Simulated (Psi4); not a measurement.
**U-revPBE/cc-pVTZ run of BN (boron nitride)**

Aim: the energy change on altering one bond length of BN (boron nitride) at U-revPBE/cc-pVTZ, from 2 runs. The job is set up through a Python script.

The calculation is run with Psi4 1.11.

10 further runs of the same task are left out: 8 that didn't finish, 2 set aside as unsound or not needed.

## 1. Starting point

BN: 2 atoms, total charge 0, spin state triplet. As SMILES, `B#N`. Geometry: relaxed at PBE0-D4/def2-TZVP.

Bond lengths: B1–N2 1.315 Å.

## 2. A single-point energy at U-revPBE/cc-pVTZ

bn.xyz reads:

```xyz
2
BN
B      0.000000     0.000000    -0.023520
N      0.000000     0.000000     1.291950
```

bn.py reads:

```python
import psi4

psi4.set_memory('2200 MB')
psi4.set_num_threads(1)
psi4.set_output_file('output.dat', False)

with open('bn.xyz') as f:
    atoms = ''.join(f.readlines()[2:])
mol = psi4.geometry('0 3\n' + atoms + 'symmetry c1')

options = {'reference': 'uks', 'puream': True, 'e_convergence': 1e-09, 'd_convergence': 1e-08, 'scf_type': 'pk', 'dft_radial_points': 99, 'dft_spherical_points': 590, 'maxiter': 100}
psi4.set_options(options)

E, wfn = psi4.energy('revpbe/cc-pVTZ', return_wfn=True)
print(f'total energy {E:.8f} hartree = {E * 27.211386:.5f} eV')
for k, v in sorted(psi4.core.scalar_variables().items()):
    print(f'{k:45s} {v:18.10f}')
```

Run with:

```bash
$ python bn.py
```

output.dat (excerpt; [...] marks lines left out):

```text
[...]
  Running in c1 symmetry.
[...]
  Nuclear repulsion =   14.079532314267903
[...]
  Multiplicity = 3
[...]
  Nalpha       = 7
  Nbeta        = 5
[...]
    Number of basis functions: 60
[...]
   @UKS iter   1:   -79.23068920170284   -3.23571e-01   1.06129e-02 ADIIS/DIIS
[...]
   @UKS iter  12:   -79.42128751531310   -6.05382e-12   3.10034e-09 DIIS
[...]
   @S^2 Observed:                2.003894500E+00
[...]
    Orbital Energies [Eh]
    ---------------------
    Alpha Occupied:
       1A    -14.051344     2A     -6.606298     3A     -0.773408
       4A     -0.360351     5A     -0.331812     6A     -0.286883
       7A     -0.279221
    Alpha Virtual:
       8A     -0.073314     9A     -0.047649    10A      0.079053
      11A      0.136579    12A      0.144643    13A      0.155743
      14A      0.333275    15A      0.343282    16A      0.346138
      17A      0.445659    18A      0.461897    19A      0.481985
      20A      0.485490    21A      0.505622    22A      0.777306
      23A      0.832898    24A      1.016848    25A      1.018246
[...]
  @UKS Final Energy:   -79.42128751531310
   => Energetics <=
    Nuclear Repulsion Energy =             14.0795323142679027
    One-Electron Energy =                -134.5508556756382745
    Two-Electron Energy =                  51.8538058072949894
    DFT Exchange-Correlation Energy =     -10.8037699612377178
    Empirical Dispersion Energy =           0.0000000000000000
    VV10 Nonlocal Energy =                  0.0000000000000000
    Total Energy =                        -79.4212875153130966
[...]
 Multipole Moments:
 ------------------------------------------------------------------------------------
     Multipole            Electronic (a.u.)      Nuclear  (a.u.)        Total (a.u.)
 ------------------------------------------------------------------------------------
 L = 1.  Multiply by 2.5417464519 to convert [e a0] to [Debye]
 Dipole X            :          0.0000000            0.0000000            0.0000000
 Dipole Y            :         -0.0000000            0.0000000           -0.0000000
 Dipole Z            :         -1.3901015            0.7006475           -0.6894539
 Magnitude           :                                                    0.6894539
[...]
```

The script printed:

```text
total energy -79.42128752 hartree = -2161.16331 eV
CURRENT ENERGY                                    -79.4212875153
CURRENT REFERENCE ENERGY                          -79.4212875153
DD SOLVATION ENERGY                                 0.0000000000
DFT FUNCTIONAL TOTAL ENERGY                       -79.4212875153
DFT TOTAL ENERGY                                  -79.4212875153
DFT VV10 ENERGY                                     0.0000000000
DFT XC ENERGY                                     -10.8037699612
GRID ELECTRONS ALPHA                                6.9999999929
GRID ELECTRONS BETA                                 4.9999999925
GRID ELECTRONS TOTAL                               11.9999999853
NUCLEAR REPULSION ENERGY                           14.0795323143
ONE-ELECTRON ENERGY                              -134.5508556756
PCM POLARIZATION ENERGY                             0.0000000000
PE ENERGY                                           0.0000000000
SCF ITERATION ENERGY                              -79.4212875153
SCF ITERATIONS                                     12.0000000000
SCF TOTAL ENERGY                                  -79.4212875153
TWO-ELECTRON ENERGY                                51.8538058073
XC GRID RADIAL POINTS                              99.0000000000
XC GRID SPHERICAL POINTS                          590.0000000000
XC GRID TOTAL POINTS                           112569.0000000000
```

Wall time 15 s (1 thread of Intel Xeon at 2.50GHz (Skylake/Cascade Lake), shared host); peak memory 0.44 GiB.

## 3. The distorted shape: energy and gradient at U-revPBE/cc-pVTZ

bn.xyz reads:

```xyz
2
BN
B      0.000000     0.000000    -1.602050
N      0.000000     0.000000     1.291950
```

bn.py reads:

```python
import psi4

psi4.set_memory(2200000000)
psi4.set_num_threads(1)
psi4.set_output_file('bn.out', False)

with open('bn.xyz') as f:
    atoms = ''.join(f.readlines()[2:])
m = psi4.geometry('0 3\n' + atoms + 'symmetry c1')

psi4.set_options({
    'basis': 'cc-pVTZ',
    'reference': 'uks',
    'puream': True,
    'e_convergence': 1e-09,
    'd_convergence': 1e-08,
    'scf_type': 'pk',
    'dft_radial_points': 99,
    'dft_spherical_points': 590,
    'maxiter': 100,
})

result, w = psi4.gradient('revpbe', molecule=m, return_wfn=True)
psi4.oeprop(w, 'DIPOLE', 'QUADRUPOLE', 'LOWDIN_CHARGES')
print('gradient / Eh bohr^-1')
print(result.np.round(6))
print(f'energy = {w.energy():.10f} Eh')
```

Run with:

```bash
$ python bn.py
```

bn.out (excerpt; [...] marks lines left out):

```text
[...]
  Running in c1 symmetry.
[...]
  Nuclear repulsion =    6.399862603127159
[...]
  Multiplicity = 3
[...]
  Nalpha       = 7
  Nbeta        = 5
[...]
    Number of basis functions: 60
[...]
   @UKS iter   1:   -79.00484925930975   -5.04872e-01   8.85966e-03 DIIS/ADIIS
[...]
   @UKS iter  15:   -79.25409053564516   -8.24230e-13   1.34717e-09 DIIS
[...]
   @S^2 Observed:                2.573745753E+00
[...]
  @UKS Final Energy:   -79.25409053564516
   => Energetics <=
    Nuclear Repulsion Energy =              6.3998626031271595
    One-Electron Energy =                -119.3233296230645522
    Two-Electron Energy =                  44.2928596898206592
    DFT Exchange-Correlation Energy =     -10.6234832055284265
    Empirical Dispersion Energy =           0.0000000000000000
    VV10 Nonlocal Energy =                  0.0000000000000000
    Total Energy =                        -79.2540905356451617
[...]
  -Total Gradient:
     Atom            X                  Y                   Z
    ------   -----------------  -----------------  -----------------
       1        0.000000000000    -0.000000000000    -0.015882826992
       2        0.000000000000     0.000000000000     0.015882501351
[...]
 Multipole Moments:
 ------------------------------------------------------------------------------------
     Multipole            Electronic (a.u.)      Nuclear  (a.u.)        Total (a.u.)
 ------------------------------------------------------------------------------------
 L = 1.  Multiply by 2.5417464519 to convert [e a0] to [Debye]
 Dipole X            :         -0.0000000            0.0000000           -0.0000000
 Dipole Y            :          0.0000000            0.0000000            0.0000000
 Dipole Z            :         -2.2948566            1.5414065           -0.7534501
 Magnitude           :                                                    0.7534501
 L = 2.  Multiply by 1.3450342976 to convert [e a0^2] to [Debye ang]
 Quadrupole XX       :         -8.4419017            0.0000000           -8.4419017
 Quadrupole XY       :          0.0000000            0.0000000            0.0000000
[...]
```

Standard output:

```text
gradient / Eh bohr^-1
[[ 0.       -0.       -0.015883]
 [ 0.        0.        0.015883]]
energy = -79.2540905356 Eh
```

Run time: 20 s. Hardware: 1 thread of Intel Xeon at 2.50GHz (Skylake/Cascade Lake), shared host; peak memory 0.43 GiB.

## 4. Results

Level: U-revPBE/cc-pVTZ.

| quantity | value |
| --- | --- |
| first shape: total energy | -79.42129 Eh |
| first shape: dipole moment | 1.75 D |
| first shape: HOMO energy (highest over α and β) | -7.32 eV |
| first shape: LUMO energy (lowest over α and β) | -6.56 eV |
| first shape: ⟨S²⟩ | 2.004 |
| distorted shape: total energy | -79.25409 Eh |
| distorted shape: dipole moment | 1.92 D |
| distorted shape: HOMO energy (highest over α and β) | -4.94 eV |
| distorted shape: LUMO energy (lowest over α and β) | -4.17 eV |
| distorted shape: ⟨S²⟩ | 2.574 |
| distorted shape: largest force on an atom | 0.817 eV/Å |
| energy change with the B1–N2 bond stretched from 1.315 to 2.894 Å | 4.550 eV |

**Reading.** With the B1–N2 bond stretched from 1.315 to 2.894 Å the energy rises by 4.55 eV (105 kcal/mol). The first shape isn't relaxed at this level, so the change isn't measured from a minimum. ⟨S²⟩ (distorted shape) is 2.57 where a pure triplet has 2.00: the reference is spin-contaminated.
